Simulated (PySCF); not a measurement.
These are TPSSh-D3(BJ)/def2-TZVP // B3LYP-D3(BJ)/def2-TZVP (PySCF) values and carry that method's errors. Gas-phase values, no solvent. Excitations are Tamm–Dancoff values on a coarser integration grid. The basis has no diffuse functions, so Rydberg states are missing or too high.

Reference species (SMILES): `C=C=CC` (neutral, multiplicity 1).

- HOMO–LUMO gap = 6.53 eV
- T1 excitation (TDA) = 4.61 eV
- S1–T1 gap (TDA) = 1.17 eV
- S1 oscillator strength = 0.000

After one change: the HOMO–LUMO gap falls by 0.29 eV; the T1 excitation (TDA) drops by 0.41 eV; the S1–T1 gap (TDA) rises by 0.86 eV; the S1 oscillator strength is nearly the same.

Q: Name the change that produced these shifts. The new species is one of these.
(A) `C#CCC`
(B) `C1=CCC1`
(C) `C=CC=C` (C–C–C–C torsion 180°)
(D) `CC1C=C1`

A: D, `CC1C=C1`
